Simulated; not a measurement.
We consider CdGa2Te4 (I-4, No. 82), described by B3LYP (VWN-RPA form) (PAW).

Numerical settings: plane-wave cutoff 460 eV, 6×6×6 k mesh, Fermi–Dirac smearing 0.01 eV, scalar-relativistic PAW data made under PBE.

Cell (measured lattice):

```xyz
7
Lattice="-3.0465 3.0465 5.9050 3.0465 -3.0465 5.9050 3.0465 3.0465 -5.9050" Properties=species:S:1:pos:R:3 pbc="T T T"
Cd     0.0000     0.0000     0.0000
Ga     0.0000     3.0465     2.9525
Ga     0.0000     0.0000     5.9050
Te     1.6451     1.5842     1.5943
Te     1.5842     4.4479    -1.5944
Te     1.4014     1.4623     7.4994
Te     1.4623    -1.4014     4.3106
```

Question: Predict the band gap.

Answer: 
* **band gap**: 2.43 eV (on the SCF k mesh)

Note: cell and atoms aren't relaxed at this level (largest force component 0.46 eV/Å, pressure 5.6 GPa).

Spin–orbit coupling is not included; with these elements it can move the gap by several tenths of an eV or more.

The computed numbers hold no vibrational or temperature effects.
